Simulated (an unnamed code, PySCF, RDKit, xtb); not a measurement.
# CH5FNO+: from the formula to a structure, part 2 of 2

Task: start from the formula CH5FNO+ (charge +1), draw up candidate structures, narrow them down in stages, and characterise the one that lies lowest at 400 K.

xtb, the unnamed code and PySCF; isolated molecules. The steps go on from the part before.

### 11 Putting it together

Energies in kcal/mol from c447a; G adds the thermal terms to the CCSD(T)/def2-TZVP energy. The columns left of the relaxed level are at the tight-binding geometries.

| label | SMILES | spin | GFN2-xTB | HF/STO-3G | r2SCAN-D4/def2-SVP | PBE0-D3(BJ)/def2-SVP | HF/def2-TZVP | MP2/def2-TZVP | CCSD(T)/def2-TZVP | G | share at equilibrium | T1 |
| --- | --- | --- | --- | --- | --- | --- | --- | --- | --- | --- | --- | --- |
| c447a | [NH3+][C@H](O)F | singlet | 0.0 | 0.0 | 0.0 | 0.0 | 0.0 | 0.0 | 0.0 | 0.0 | 100.0 % | 0.011 |
| c338a | [NH3+]OCF | singlet | 43.5 | 29.1 | 54.6 | 54.5 | 54.3 | 55.3 | 52.7 | 52.5 | < 0.1 % | 0.011 |
| c368a | O[NH2+]CF | singlet | 46.2 | 36.8 | 58.1 | 56.8 | 55.7 | 57.1 | 54.8 | 54.9 | < 0.1 % | 0.010 |

Lowest found: c447a, `[NH3+][C@H](O)F`, a singlet of point group C1. Bond lengths: C1–F2 1.338 Å, C1–N3 1.510 Å, C1–O4 1.335 Å, N3–H5 1.033 Å, N3–H6 1.029 Å, N3–H7 1.030 Å, C1–H8 1.106 Å, O4–H9 0.969 Å. Some angles: F2–C1–N3 104.6°, F2–C1–O4 114.1°, N3–C1–O4 103.8°, F2–C1–H8 109.0°, N3–C1–H8 108.4°, O4–C1–H8 116.1°, C1–N3–H5 108.2°, C1–N3–H6 111.6°, C1–N3–H7 111.3°, C1–O4–H9 112.3°.

```xyz
9

C    -1.9086    0.8974   -0.8892
F    -0.7532    1.2427   -0.3101
N    -2.9705    1.3331    0.0917
O    -2.0940   -0.4210   -0.9931
H    -2.8629    0.7734    0.9530
H    -2.8757    2.3285    0.3365
H    -3.9157    1.1607   -0.2785
H    -2.0330    1.4810   -1.8201
H    -1.5880   -0.8078   -1.7232
```

### 12 Density, orbitals and dipole (PBE0/def2-TZVPD)

Input file input.yaml:

```yaml
crystal:
  periodic: [false, false, false]
  atoms:
    - {symbol: C, position_ang: [-1.908623, 0.897376, -0.889214]}
    - {symbol: F, position_ang: [-0.753240, 1.242695, -0.310145]}
    - {symbol: "N", position_ang: [-2.970459, 1.333137, 0.091669]}
    - {symbol: O, position_ang: [-2.093992, -0.421000, -0.993101]}
    - {symbol: H, position_ang: [-2.862856, 0.773381, 0.953001]}
    - {symbol: H, position_ang: [-2.875715, 2.328546, 0.336452]}
    - {symbol: H, position_ang: [-3.915747, 1.160692, -0.278461]}
    - {symbol: H, position_ang: [-2.032964, 1.480998, -1.820088]}
    - {symbol: H, position_ang: [-1.587972, -0.807770, -1.723184]}
basis:
  gaussian: {orbitals: def2-TZVPD}
total_charge: 1
hamiltonian: {xc: {name: PBE0}}
output: {forces: true, orbitals: {seedname: orbitals}}
```

On the command line:

```sh
$ dft run input.yaml --threads 2 --pin off --max-ram 4350MiB --events-out events.jsonl --progress --plain --runs-dir runs
```

Output (excerpt; [...] marks lines left out):

```text
Warning: RAYON_NUM_THREADS=2 ignored (pool sized by the plan → 2); use --threads N
Functional definition: PBE0
  name "PBE0"
[...]
989 factors; their error is unknown
[...]
mean field -7360.89604749 eV, -270.5079403506 hartree, gradient 3.4e-5 eV, S^2 0.000000; 0 other end points of the search recorded, 0 dependent functions left out
[...]
reference -7360.89608089 eV, -270.5079415780 hartree; 17, 17 occupied and 182, 182 virtual orbitals, 989 factors
Total energy: -7360.89608089 eV, -270.5079415780 hartree
Atom 0 at    -1.908623     0.897376    -0.889214 Å, force    -0.254768     0.408263    -0.369508 eV/Å
Atom 1 at    -0.753240     1.242695    -0.310145 Å, force     0.200478     0.018320     0.094486 eV/Å
Atom 2 at    -2.970459     1.333137     0.091669 Å, force    -0.275879     0.054919     0.310071 eV/Å
Atom 3 at    -2.093992    -0.421000    -0.993101 Å, force     0.078168    -0.272700    -0.084461 eV/Å
Atom 4 at    -2.862856     0.773381     0.953001 Å, force     0.001837     0.122575    -0.207811 eV/Å
Atom 5 at    -2.875715     2.328546     0.336452 Å, force     0.013943    -0.235496    -0.100943 eV/Å
Atom 6 at    -3.915747     1.160692    -0.278461 Å, force     0.245873     0.041414     0.036941 eV/Å
Atom 7 at    -2.032964     1.480998    -1.820088 Å, force     0.056890    -0.179904     0.246778 eV/Å
Atom 8 at    -1.587972    -0.807770    -1.723184 Å, force    -0.066542     0.042610     0.074448 eV/Å
Dipole moment:    -0.868701     0.372784     0.053339 e Å
```

Wall time 3.3 s (2 threads of Arm Neoverse V2, shared host).

### 13 Frequencies after a tight-binding relaxation (GFN2-xTB)

Input file start.xyz:

```xyz
9
c447a
C     -1.908623     0.897376    -0.889214
F     -0.753240     1.242695    -0.310145
N     -2.970459     1.333137     0.091669
O     -2.093992    -0.421000    -0.993101
H     -2.862856     0.773381     0.953001
H     -2.875715     2.328546     0.336452
H     -3.915747     1.160692    -0.278461
H     -2.032964     1.480998    -1.820088
H     -1.587972    -0.807770    -1.723184
```

On the command line:

```sh
$ xtb start.xyz --gfn 2 --ohess tight --chrg 1
```

Output (excerpt; [...] marks lines left out):

```text
* xtb version 6.7.1
[...]
          :  # basis functions                  21          :
[...]
          :  # electrons                        26          :
[...]
          :  Hamiltonian                  GFN2-xTB          :
[...]
          :  net charge                          1          :
          :  unpaired electrons                  0          :
[...]
   *** convergence criteria satisfied after 10 iterations ***
[...]
   *** GEOMETRY OPTIMIZATION CONVERGED AFTER 12 ITERATIONS ***
[...]
   *** convergence criteria satisfied after 3 iterations ***
[...]
         ::                     SUMMARY                     ::
         :::::::::::::::::::::::::::::::::::::::::::::::::::::
         :: total energy             -15.943547081996 Eh    ::
         :: gradient norm              0.000172941330 Eh/a0 ::
         :: HOMO-LUMO gap              9.711264107894 eV    ::
         ::.................................................::
         :: SCC energy               -16.050003115428 Eh    ::
         :: -> isotropic ES            0.156938631162 Eh    ::
         :: -> anisotropic ES         -0.005387092880 Eh    ::
         :: -> anisotropic XC         -0.003726118883 Eh    ::
         :: -> dispersion             -0.002456237733 Eh    ::
         :: repulsion energy           0.106456033433 Eh    ::
         :: add. restraining           0.000000000000 Eh    ::
         :: total charge               1.000000000000 e     ::
         :::::::::::::::::::::::::::::::::::::::::::::::::::::
[...]
        13        2.0000           -0.6662619             -18.1299 (HOMO)
        14                         -0.3093795              -8.4186 (LUMO)
[...]
molecular dipole:
                 x           y           z       tot (Debye)
 q only:       -5.541       2.155      -0.622
   full:       -5.590       2.263      -0.679      15.426
molecular quadrupole (traceless):
[...]
          | TOTAL ENERGY              -15.943547081996 Eh   |
          | TOTAL ENTHALPY            -15.868336727129 Eh   |
          | TOTAL FREE ENERGY         -15.901811483020 Eh   |
          | GRADIENT NORM               0.000172931176 Eh/α |
[...]
```

### 14 Electronic excitations (TD-CAM-B3LYP/def2-SVPD)

An in-house driver calls PySCF's response routines at TD-CAM-B3LYP/def2-SVPD; it has no typed input.

Output:

```text
coarse grid: 7424 points
cycle   1  E = -270.2322083764  dE =  9.316e-01  |g| = 7.922e-01  |ddm| = 3.306e+00
cycle   2  E = -270.2028446983  dE =  2.936e-02  |g| = 9.576e-01  |ddm| = 1.464e+00
cycle   3  E = -270.3570707180  dE = -1.542e-01  |g| = 5.035e-02  |ddm| = 7.446e-01
cycle   4  E = -270.3574469892  dE = -3.763e-04  |g| = 2.075e-02  |ddm| = 8.404e-02
cycle   5  E = -270.3575304126  dE = -8.342e-05  |g| = 4.607e-03  |ddm| = 2.514e-02
cycle   6  E = -270.3575344104  dE = -3.998e-06  |g| = 1.635e-03  |ddm| = 6.877e-03
final grid: 71872 points
cycle   7  E = -270.3967712666  dE = -2.678e-05  |g| = 4.992e-03  |ddm| = 4.135e-02
cycle   8  E = -270.3967694284  dE =  1.838e-06  |g| = 6.205e-03  |ddm| = 8.160e-03
cycle   9  E = -270.3967757729  dE = -6.345e-06  |g| = 3.701e-04  |ddm| = 3.972e-03
cycle  10  E = -270.3967757947  dE = -2.176e-08  |g| = 1.895e-04  |ddm| = 4.984e-04
cycle  11  E = -270.3967758018  dE = -7.122e-09  |g| = 3.508e-05  |ddm| = 1.826e-04
cycle  12  E = -270.3967758021  dE = -2.563e-10  |g| = 1.144e-05  |ddm| = 4.154e-05
converged SCF energy = -270.3967758021

Static polarisability (au): isotropic 25.818, principal 23.631 25.564 28.258

Singlet excitations
state   eV       nm        f      main configurations
  1   9.2913    133.4   0.00997   H->L 0.78, H->L+1 0.16
  2   9.8690    125.6   0.01371   H->L+1 0.69, H->L 0.18
  3  10.2846    120.6   0.02298   H-1->L 0.89
  4  10.6982    115.9   0.02550   H->L+4 0.38, H->L+5 0.19, H->L+3 0.15
  5  10.9234    113.5   0.03785   H->L+3 0.44, H-1->L+1 0.27, H->L+2 0.08
  6  11.0247    112.5   0.04119   H-1->L+1 0.46, H->L+3 0.14, H->L+4 0.10
  7  11.1878    110.8   0.01191   H->L+2 0.66, H-2->L 0.15, H->L+3 0.09
  8  11.4980    107.8   0.00681   H-2->L 0.54, H->L+4 0.13, H->L+5 0.09

Triplet excitations (Tamm-Dancoff, eV): 8.9913 9.5774 10.0198
```

The roots found:

| excited state | energy (eV) | strength |
| --- | --- | --- |
| 1 | 9.291 | 0.0100 |
| 2 | 9.869 | 0.0137 |
| 3 | 10.285 | 0.0230 |
| 4 | 10.698 | 0.0255 |
| 5 | 10.923 | 0.0379 |
| 6 | 11.025 | 0.0412 |
| 7 | 11.188 | 0.0119 |
| 8 | 11.498 | 0.0068 |

### 15 NMR shieldings (GIAO PBE0/pcSseg-1)

An in-house driver calls PySCF's response routines at GIAO PBE0/pcSseg-1; it has no typed input.

Output:

```text
coarse grid: 7424 points
cycle   1  E = -270.2230820885  dE =  8.920e-01  |g| = 7.684e-01  |ddm| = 2.345e+00
cycle   2  E = -270.1327418330  dE =  9.034e-02  |g| = 1.095e+00  |ddm| = 1.026e+00
cycle   3  E = -270.3286608014  dE = -1.959e-01  |g| = 3.640e-02  |ddm| = 5.999e-01
cycle   4  E = -270.3288427942  dE = -1.820e-04  |g| = 1.373e-02  |ddm| = 2.324e-02
cycle   5  E = -270.3288700871  dE = -2.729e-05  |g| = 6.130e-03  |ddm| = 1.014e-02
cycle   6  E = -270.3288774697  dE = -7.383e-06  |g| = 6.463e-04  |ddm| = 3.338e-03
final grid: 71872 points
cycle   7  E = -270.3630795440  dE = -2.891e-05  |g| = 7.784e-03  |ddm| = 1.532e-02
cycle   8  E = -270.3630719716  dE =  7.572e-06  |g| = 1.027e-02  |ddm| = 9.103e-03
cycle   9  E = -270.3630908790  dE = -1.891e-05  |g| = 6.510e-04  |ddm| = 5.204e-03
cycle  10  E = -270.3630909487  dE = -6.973e-08  |g| = 1.665e-04  |ddm| = 4.988e-04
cycle  11  E = -270.3630909533  dE = -4.552e-09  |g| = 3.252e-05  |ddm| = 1.065e-04
cycle  12  E = -270.3630909534  dE = -1.518e-10  |g| = 1.539e-05  |ddm| = 2.295e-05
converged SCF energy = -270.3630909534

GIAO shielding tensors (ppm)
atom      isotropic    diamagn.    paramagn.     s11        s22        s33       span
  0 C       78.555     229.682    -151.127     51.060     85.731     98.875     47.815
  1 F      275.176     479.864    -204.689    216.564    279.650    329.313    112.748
  2 N      181.333     318.875    -137.543    150.053    171.627    222.318     72.265
  3 O      232.226     391.764    -159.539    192.428    241.669    262.580     70.153
  4 H       25.891      29.159      -3.268     21.800     22.737     33.136     11.336
  5 H       26.147      24.632       1.515     20.886     22.073     35.482     14.595
  6 H       26.179      21.031       5.148     20.795     22.185     35.557     14.762
  7 H       24.633      25.200      -0.567     21.910     22.725     29.264      7.354
  8 H       26.695      30.632      -3.937     19.312     21.525     39.249     19.936
```

Isotropic shieldings, averaged over atoms that the bond graph makes equivalent (absolute, not shifts):

| atoms | shielding (ppm) |
| --- | --- |
| C1 | 78.6 |
| F2 | 275.2 |
| N3 | 181.3 |
| O4 | 232.2 |
| H5, H6, H7 | 26.07 |
| H8 | 24.63 |
| H9 | 26.70 |

### 16 One electron fewer at the same geometry (PBE0/def2-TZVPD)

Input file input.yaml:

```yaml
crystal:
  periodic: [false, false, false]
  atoms:
    - symbol: C
      position_ang: [-1.908623, 0.897376, -0.889214]
    - symbol: F
      position_ang: [-0.753240, 1.242695, -0.310145]
    - symbol: "N"
      position_ang: [-2.970459, 1.333137, 0.091669]
    - symbol: O
      position_ang: [-2.093992, -0.421000, -0.993101]
    - symbol: H
      position_ang: [-2.862856, 0.773381, 0.953001]
    - symbol: H
      position_ang: [-2.875715, 2.328546, 0.336452]
    - symbol: H
      position_ang: [-3.915747, 1.160692, -0.278461]
    - symbol: H
      position_ang: [-2.032964, 1.480998, -1.820088]
    - symbol: H
      position_ang: [-1.587972, -0.807770, -1.723184]
basis:
  gaussian: {orbitals: def2-TZVPD}
total_charge: 2
magnetization: {spin_polarized: true, initial_magnetization: 1}
hamiltonian: {xc: pbe0}
```

On the command line:

```sh
$ dft run input.yaml --threads 2 --pin off --max-ram 4350MiB --events-out events.jsonl --progress --plain --runs-dir runs
```

Output:

```text
Warning: RAYON_NUM_THREADS=2 ignored (pool sized by the plan → 2); use --threads N
[... 2 set-up lines as earlier in the session ...]
  parameter a = 0.25
  parameter kappa = 0.804
  parameter beta = 0.06672455060314922
  exchange = (1 - a)*pbe_x(kappa = kappa, mu = beta*pi^2/3) + a*exact_x
  correlation = pbe_c(beta = beta)
989 factors; their error is unknown
mean field evaluation 1: about -7325.3233 eV, gradient 7.5e1 eV
mean field evaluation 2: about -7314.5590 eV, gradient 9.3e1 eV
mean field evaluation 4: about -7342.4595 eV, gradient 9.1e0 eV
mean field evaluation 8: about -7342.7764 eV, gradient 8.7e-1 eV
mean field evaluation 16: about -7342.7863 eV, gradient 3.4e-2 eV
mean field evaluation 32: about -7342.5302 eV, gradient 1.2e0 eV
mean field -7342.78626018 eV, -269.8424179422 hartree, gradient 3.0e-5 eV, S^2 0.756283; 2 other end points of the search recorded, 0 dependent functions left out
reference -7342.78628717 eV, -269.8424189341 hartree; 17, 16 occupied and 182, 183 virtual orbitals, 989 factors
Total energy: -7342.78628717 eV, -269.8424189341 hartree
```

It took 6.9 s on 2 threads of Arm Neoverse V2, shared host.

Difference from the parent: 18.11 eV.

### 17 One electron more at the same geometry (PBE0/def2-TZVPD)

Input file input.yaml:

```yaml
crystal:
  periodic: [false, false, false]
  atoms:
    - {symbol: C, position_ang: [-1.908623, 0.897376, -0.889214]}
    - {symbol: F, position_ang: [-0.753240, 1.242695, -0.310145]}
    - {symbol: N, position_ang: [-2.970459, 1.333137, 0.091669]}
    - {symbol: O, position_ang: [-2.093992, -0.421000, -0.993101]}
    - {symbol: H, position_ang: [-2.862856, 0.773381, 0.953001]}
    - {symbol: H, position_ang: [-2.875715, 2.328546, 0.336452]}
    - {symbol: H, position_ang: [-3.915747, 1.160692, -0.278461]}
    - {symbol: H, position_ang: [-2.032964, 1.480998, -1.820088]}
    - {symbol: H, position_ang: [-1.587972, -0.807770, -1.723184]}
basis:
  gaussian:
    orbitals: def2-TZVPD
magnetization:
  spin_polarized: true
  initial_magnetization: 1
hamiltonian:
  xc: {name: PBE0}
scf:
  lower_state_search: off
```

On the command line:

```sh
$ dft run input.yaml --threads 2 --pin off --max-ram 4350MiB --events-out events.jsonl --progress --plain --runs-dir runs
```

Output (excerpt; [...] marks lines left out):

```text
Warning: RAYON_NUM_THREADS=2 ignored (pool sized by the plan → 2); use --threads N
[... 2 set-up lines as earlier in the session ...]
[...]
989 factors; their error is unknown
[...]
mean field -7364.70112230 eV, -270.6477742707 hartree, gradient 3.9e-6 eV, S^2 0.750491; 0 other end points of the search recorded, 0 dependent functions left out
reference -7364.70115839 eV, -270.6477755969 hartree; 18, 17 occupied and 181, 182 virtual orbitals, 989 factors
Total energy: -7364.70115839 eV, -270.6477755969 hartree
Checks for a lower state left out: stability, starts, cluster_reference, orbital_swaps, neighbouring_geometries, increment
```

Wall time 3.9 s (2 threads of Arm Neoverse V2, shared host).

Parent less the species with the added electron: 3.81 eV.

### 18 The triplet at the same geometry (PBE0/def2-TZVPD)

Input file input.yaml:

```yaml
crystal:
  periodic: [false, false, false]
  atoms:
    - symbol: C
      position_ang: [-1.908623, 0.897376, -0.889214]
    - symbol: F
      position_ang: [-0.753240, 1.242695, -0.310145]
    - symbol: "N"
      position_ang: [-2.970459, 1.333137, 0.091669]
    - symbol: O
      position_ang: [-2.093992, -0.421000, -0.993101]
    - symbol: H
      position_ang: [-2.862856, 0.773381, 0.953001]
    - symbol: H
      position_ang: [-2.875715, 2.328546, 0.336452]
    - symbol: H
      position_ang: [-3.915747, 1.160692, -0.278461]
    - symbol: H
      position_ang: [-2.032964, 1.480998, -1.820088]
    - symbol: H
      position_ang: [-1.587972, -0.807770, -1.723184]
basis:
  gaussian:
    orbitals: def2-TZVPD
total_charge: 1
magnetization:
  spin_polarized: true
  initial_magnetization: 2
hamiltonian:
  xc: pbe0
```

On the command line:

```sh
$ dft run input.yaml --threads 2 --pin off --max-ram 4350MiB --events-out events.jsonl --progress --plain --runs-dir runs
```

Output (excerpt; [...] marks lines left out):

```text
Warning: RAYON_NUM_THREADS=2 ignored (pool sized by the plan → 2); use --threads N
[... 7 set-up lines as earlier in the session ...]
989 factors; their error is unknown
mean field evaluation 1: about -7337.9776 eV, gradient 6.0e1 eV
mean field evaluation 2: about -7326.5578 eV, gradient 8.1e1 eV
mean field evaluation 4: about -7351.2146 eV, gradient 1.1e1 eV
mean field evaluation 8: about -7351.8458 eV, gradient 1.4e0 eV
mean field evaluation 16: about -7351.9581 eV, gradient 7.3e-2 eV
mean field evaluation 32: about -7351.9605 eV, gradient 6.9e-5 eV
mean field -7351.96045475 eV, -270.1795633742 hartree, gradient 3.3e-5 eV, S^2 2.004730; 5 other end points of the search recorded, 0 dependent functions left out
reference -7351.96049723 eV, -270.1795649353 hartree; 18, 16 occupied and 181, 183 virtual orbitals, 989 factors
Total energy: -7351.96049723 eV, -270.1795649353 hartree
```

Wall time 9.9 s (2 threads of Arm Neoverse V2, shared host).

It lies 8.94 eV above the singlet.

### 19 Stability of the closed-shell solution (PBE0/def2-SVP)

Input file calc.py:

```python
from pyscf import gto, dft

molecule = gto.Mole()
molecule.atom = '''
C   -1.908623   0.897376  -0.889214
F   -0.753240   1.242695  -0.310145
N   -2.970459   1.333137   0.091669
O   -2.093992  -0.421000  -0.993101
H   -2.862856   0.773381   0.953001
H   -2.875715   2.328546   0.336452
H   -3.915747   1.160692  -0.278461
H   -2.032964   1.480998  -1.820088
H   -1.587972  -0.807770  -1.723184
'''
molecule.max_memory = 3100
molecule.verbose = 3
molecule.charge = 1
molecule.basis = 'def2-svp'
molecule.spin = 0
molecule.build()

ks = dft.RKS(molecule, xc='pbe0')
ks = ks.density_fit(auxbasis='def2-universal-jkfit')
ks.max_cycle = 100
ks.grids.level = 3
ks.kernel()
if not ks.converged:
    ks = ks.newton().run(ks.mo_coeff, ks.mo_occ)

energy = ks.e_tot
print('E(%s) = %.9f' % ('PBE0', energy))
mo_i, mo_e, stable_i, stable_e = ks.stability(internal=True, external=True, return_status=True)
print('stable: internal', stable_i, 'external', stable_e)
```

On the command line:

```sh
$ OMP_NUM_THREADS=2 python calc.py
```

Output:

```text
converged SCF energy = -270.189137566714
E(PBE0) = -270.189137567
<class 'pyscf.df.df_jk.DFRKS'> wavefunction is stable in the internal stability analysis
<class 'pyscf.df.df_jk.DFRKS'> wavefunction is stable in the real -> complex stability analysis
<class 'pyscf.df.df_jk.DFRKS'> wavefunction is stable in the RHF/RKS -> UHF/UKS stability analysis
stable: internal True external True
```

### 20 What came out

What follows sums up all 2 parts.

```
                                                       quantity                                                                    value
                                         lowest structure found                                             [NH3+][C@H](O)F, singlet, C1
                                                  next finalist                            [NH3+]OCF, singlet, 52.5 kcal/mol higher in G
                      share at equilibrium, among the finalists                                                                  100.0 %
                                                         funnel  12 starts, 12 minima at GFN2-xTB, 8 screening runs, 3 relaxed, 3 ranked
harmonic wavenumbers, lowest and highest (PBE0-D3(BJ)/def2-SVP)                                                        201 and 3835 cm⁻¹
                            rotational constants, same geometry                                               0.3167, 0.305, 0.1751 cm⁻¹
                                  HOMO energy (PBE0/def2-TZVPD)                                                                -15.30 eV
                                  LUMO energy (PBE0/def2-TZVPD)                                                                 -5.23 eV
                                HOMO–LUMO gap (PBE0/def2-TZVPD)                                                                 10.07 eV
                     lowest excitation (TD-CAM-B3LYP/def2-SVPD)                                                      9.29 eV (f = 0.010)
                   strongest of the states computed, same level                                                     11.02 eV (f = 0.041)
            lowest triplet excitation, same level, Tamm-Dancoff                                                                  8.99 eV
                                     vertical ionisation energy                                                                 18.11 eV
                 vertical recombination energy (electron added)                                                                  3.81 eV
                                  vertical triplet less singlet                                                                 +8.94 eV
```

The search ends on `[NH3+][C@H](O)F`. Among the finalists first place is clear (52.5 kcal/mol); structures outside the list aren't covered. GFN2-xTB, HF/STO-3G, r2SCAN-D4/def2-SVP, PBE0-D3(BJ)/def2-SVP, HF/def2-TZVP and MP2/def2-TZVP already put its bonding pattern lowest among the structures in one piece. The search is not exhaustive (a finite list of starts, one conformer a finalist), so a lower isomer can't be ruled out. Patterns outside the rules of the enumeration were met only by chance.
